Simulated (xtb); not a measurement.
C₄H₃S, charge -1, triplet, at a GFN2-xTB geometry of the parent state (a higher spin typed on purpose: for a closed-shell molecule this is an excited state); GFN0-xTB run with xtb.

Input for xtb:
```
$ xtb mol.xyz --gfn 0 --chrg -1 --uhf 2 --json

# file mol.xyz
8

S     -0.00537468    -0.04815724     1.21841919
C      0.01986202     1.30772605    -0.16320033
C     -0.01696070    -1.17565525    -0.08708173
C      0.01720962     0.81295480    -1.37105401
C     -0.00405720    -0.62093181    -1.32562868
H      0.03299419     2.30566269     0.24093354
H     -0.03341327    -2.22952851     0.16092592
H     -0.00990838    -1.25018105    -2.21477794
```

Q: Write the output that xtb gives for this input, abridged.

A: 
```
   ID    Z sym.   atoms
    1   16 S      1
    2    6 C      2-5
    3    1 H      6-8

           -------------------------------------------------
          |                Calculation Setup                |
           -------------------------------------------------

           -------------------------------------------------
          |                 G F N 0 - x T B                 |
           -------------------------------------------------

          ...................................................
          :                      SETUP                      :
          :.................................................:
          :  # basis functions                  32          :
          :  # atomic orbitals                  31          :
          :  # shells                           17          :
          :  # electrons                        26          :
          :  electronic temp.          300.0000000     K    :
          :  accuracy                    1.0000000          :
          :  -> integral cutoff          0.2500000E+02      :
          :  -> integral neglect         0.1000000E-07      :
          ...................................................

         :::::::::::::::::::::::::::::::::::::::::::::::::::::
         ::                     SUMMARY                     ::
         :::::::::::::::::::::::::::::::::::::::::::::::::::::
         :: total energy             -14.604275856943 Eh    ::
         :: gradient norm              0.147419766937 Eh/a0 ::
         :: HOMO-LUMO gap              1.049118892027 eV    ::
         ::.................................................::
         :: H0 energy                -13.670151563972 Eh    ::
         :: repulsion energy           0.194927614311 Eh    ::
         :: electrostat energy        -1.126301558967 Eh    ::
         :: -> Gsolv                   0.000000000000 Eh    ::
         ::    -> Gsasa                0.000000000000 Eh    ::
         ::    -> Gshift               0.000000000000 Eh    ::
         :: dispersion energy         -0.002750348315 Eh    ::
         :: short-range corr.          0.000000000000 Eh    ::
         :: add. restraining           0.000000000000 Eh    ::
         :: total charge              -1.000000000000 e     ::
         :::::::::::::::::::::::::::::::::::::::::::::::::::::

           -------------------------------------------------
          |                Property Printout                |
           -------------------------------------------------

    * Orbital Energies and Occupations

         #    Occupation            Energy/Eh            Energy/eV
      -------------------------------------------------------------
         1        2.0000           -0.7470048             -20.3270
         2        2.0000           -0.6416231             -17.4595
         3        2.0000           -0.6213113             -16.9067
         4        2.0000           -0.5913127             -16.0904
         5        2.0000           -0.5755742             -15.6622
         6        2.0000           -0.5456662             -14.8483
         7        2.0000           -0.4972182             -13.5300
         8        2.0000           -0.4908315             -13.3562
         9        2.0000           -0.4843365             -13.1795
        10        2.0000           -0.4747396             -12.9183
        11        2.0000           -0.4261380             -11.5958
        12        1.9990           -0.4060099             -11.0481
        13        1.0010           -0.3929655             -10.6931
        14        1.0000           -0.2736522              -7.4465 (HOMO)
        15                         -0.2350978              -6.3973 (LUMO)
        16                         -0.1997543              -5.4356
        17                         -0.1423279              -3.8729
        18                         -0.1143939              -3.1128
        19                         -0.1055002              -2.8708
        20                         -0.1013268              -2.7572
        21                         -0.0029401              -0.0800
        22                          0.0071907               0.1957
        23                          0.0374668               1.0195
        24                          0.0966945               2.6312
        25                          0.1591339               4.3303
       ...                                ...                  ...
        31                          0.6565441              17.8655
      -------------------------------------------------------------
                  HL-Gap            0.0385544 Eh            1.0491 eV
             Fermi-level            0.0000000 Eh            0.0000 eV

     #   Z          covCN         q      C6AA      α(0)
     1  16 S        2.100    -0.188   146.362    20.398
     2   6 C        2.949    -0.095    32.014     9.251
     3   6 C        2.910    -0.228    35.923     9.797
     4   6 C        2.033    -0.340    42.407    10.505
     5   6 C        3.103    -0.019    29.847     8.926
     6   1 H        0.926    -0.047     4.013     3.133
     7   1 H        0.925    -0.024     3.508     2.929
     8   1 H        0.925    -0.060     4.349     3.261

 Mol. C6AA /au·bohr⁶  :       1736.070138
 Mol. C8AA /au·bohr⁸  :      53986.855549
 Mol. α(0) /au        :         68.199272

Wiberg/Mayer (AO) data.
largest (>0.10) Wiberg bond orders for each atom

 ---------------------------------------------------------------------------
     #   Z sym  total        # sym  WBO       # sym  WBO       # sym  WBO
 ---------------------------------------------------------------------------
     1  16 S    2.390 --     3 C    1.186     2 C    0.898     4 C    0.219
     2   6 C    3.765 --     4 C    1.668     6 H    0.966     1 S    0.898
                             5 C    0.122
     3   6 C    3.744 --     5 C    1.391     1 S    1.186     7 H    0.966
                             4 C    0.111
     4   6 C    3.348 --     2 C    1.668     5 C    1.329     1 S    0.219
                             3 C    0.111
     5   6 C    3.892 --     3 C    1.391     4 C    1.329     8 H    0.966
                             2 C    0.122
     6   1 H    0.989 --     2 C    0.966
     7   1 H    0.980 --     3 C    0.966
     8   1 H    0.991 --     5 C    0.966
 ---------------------------------------------------------------------------

Topologies differ in total number of bonds
Writing topology from bond orders to xtbtopo.mol

 dipole moment from electron density (au)
     X       Y       Z
  -0.0076  -0.2874   0.8812  total (Debye):    2.356

           -------------------------------------------------
          | TOTAL ENERGY              -14.604275856943 Eh   |
          | GRADIENT NORM               0.147419766937 Eh/α |
          | HOMO-LUMO GAP               1.049118892027 eV   |
           -------------------------------------------------

normal termination of xtb
```
